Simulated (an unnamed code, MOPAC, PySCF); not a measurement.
Complex: C2H2 (SMILES C#C) (first 4 atoms) with C2H2 (SMILES C#C); geometry from B3LYP-D3(BJ)/def2-TZVP, rigid monomers moved along the line of their centres of mass till C2···H7 is 3.81 Å.
(charge 0, multiplicity 1):
```xyz
8

C      0.73750    -0.13074    -0.66725
C     -0.43466     0.09780    -0.75003
H      1.77856    -0.33369    -0.59543
H     -1.47549     0.30065    -0.82533
C     -0.18597     0.01911     4.10312
C     -0.27095     0.02766     5.29757
H     -0.11060     0.01139     3.04060
H     -0.34629     0.03493     6.35744
```

Interaction energies are E(AB) − E(A) − E(B) at the monomers' geometry in the complex; basis-set methods are counterpoise corrected. Rows marked so take none.

Cores are frozen in the correlated methods. Rows in 6-311+G**, 6-31G* carry no dispersion term and start afresh at each structure (6-31G* with six Cartesian d functions). MP2/6-31G* freezes PySCF's default core. The state reached by PM6 isn't checked.

Run with the unnamed code (Gaussian basis) for Hartree–Fock, density functionals and correlated methods; MOPAC for PM6 (differences of heats of formation); PySCF for 6-311+G** rows, 6-31G* rows, the dispersion terms. Values without a source in brackets are computed.

| level | interaction energy (meV) |
|---|---|
| PM6 | -5.2 |
| HF/6-31G* (no counterpoise) | -34.5 |
| BP86/6-31G* (no counterpoise) | -25.3 |
| B3LYP/6-31G* (no counterpoise) | -31.7 |
| B3LYP/6-311+G** (no counterpoise) | -18.9 |
| B3LYP-D4/def2-TZVPPD | -27.5 |
| M06-2X/6-31G* (no counterpoise) | -37.3 |
| MP2/6-31G* (no counterpoise) | -35.6 |
| SCS-MP2/aug-cc-pVTZ | … |

**Question.** What belongs in the gaps?

**Answer.** 
- SCS-MP2/aug-cc-pVTZ, interaction energy (meV): -26.0

The unnamed code is an electronic-structure program.
